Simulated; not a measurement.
We consider chalcopyrite CdSnP₂, described by PBEsol (PAW).

Numerical settings: plane-wave cutoff 520 eV, 8×8×8 k mesh, Fermi–Dirac smearing 0.01 eV, scalar-relativistic PAW data made under PBE.

Shape and atoms are relaxed at each volume.

Pressure at four volumes; x = ln(V/25.055 Å³). One pressure is withheld.

| V (Å³/atom) | x | P (GPa) |
|---|---|---|
| 24.052 | -0.0409 | 2.90 |
| 25.055 | 0.0000 | -0.02 |
| 25.556 | 0.0198 | -1.24 |
| 26.057 | 0.0392 | ? |

**Question.** Pass a parabola P(x) through the three rows shown, estimate the bulk modulus and its pressure derivative near zero pressure, and predict the withheld pressure.

**Answer.** Slopes between the rows: (-0.02 − (2.90))/(0.0000 − (-0.0409)) = -71.39 and (-1.24 − (-0.02))/(0.0198 − (0.0000)) = -61.62 GPa. Their difference over the span 0.0607 is c = 9.77/0.0607 = 161.0 GPa, so P(x) = 2.90 + (-71.39)(x − (-0.0409)) + 161.0 (x − (-0.0409))(x − (0.0000)). At the middle row B = −dP/dx = −[-71.39 + 161.0 × 0.0409] = 64.8 GPa, and B′ = dB/dP = 2c/B = 5.0. At x = 0.0392 the parabola gives -2.31 GPa; the run gives -2.34 GPa. The Birch–Murnaghan fit to the energies at all volumes has B0 = 64.9 GPa and B′ = 4.7.

Note: the relaxation could not lower the start's symmetry, so the cell can be a saddle point above a distorted one; the bulk modulus comes from volumes at which shape and atoms were relaxed.

Spin–orbit coupling is not included.
